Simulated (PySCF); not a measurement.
Molecule: spirohexane (SMILES C1CC2(C1)CC2).

Bonds (- single, = double, # triple, : aromatic): C1-C2, C2-C3, C3-C4, C3-C5, C5-C6, C4-C1, C6-C3. C1 carries H7, H8; C2 carries H9, H10; C4 carries H11, H12; C5 carries H13, H14; C6 carries H15, H16.

Frames of a GFN2-xTB Langevin trajectory at 300 K; GIAO PBE0/pcSseg-1 shieldings in PySCF, gas phase, non-relativistic; equivalent atoms averaged within each frame.

Chemical shifts δ = σref − σ; 13C (σ = 186.93 ppm), 1H (σ = 31.72 ppm) vs TMS, all at this level. The references are static minima.

How do the shifts (ppm) fluctuate along the trajectory?

## Answers


| time (fs) | C2/C4 | C3 | C1 | C5/C6 | H7/H8 | H9/H10/H11/H12 | H13/H14/H15/H16 |
| --- | --- | --- | --- | --- | --- | --- | --- |
| optimised geometry | 30.8 | 17.3 | 14.9 | 17.2 | 2.09 | 2.22 | 0.37 |
| 250 | 30.8 | 18.5 | 13.3 | 12.9 | 1.92 | 1.87 | 0.02 |
| 425 | 37.7 | 25.5 | 19.8 | 18.1 | 2.55 | 2.71 | 1.05 |
| 625 | 34.7 | 32.9 | 21.3 | 12.5 | 2.83 | 1.78 | 0.63 |
| 800 | 31.5 | 18.0 | 16.8 | 12.9 | 2.07 | 2.21 | 0.04 |
| 1000 | 34.7 | 23.4 | 16.6 | 17.4 | 1.91 | 1.80 | 0.92 |
| mean of frames | 33.9 | 23.7 | 17.6 | 14.8 | 2.26 | 2.07 | 0.53 |
| standard deviation | 2.8 | 6.1 | 3.1 | 2.8 | 0.41 | 0.40 | 0.48 |

5 frames give an uncertainty of the mean of about the standard deviation over 2.2 at best, since frames this close in time may not be independent; classical motion lacks zero-point vibration, and the reference would need the same averaging.

Timing: 6 timed runs behind this (PBE0/pcSseg-1 NMR shielding; inputs of 16 atoms) took 18 to 26 s of wall time each (median 25 s), on one thread of Arm Neoverse N1 (where recorded). Some hosts were shared with other jobs.
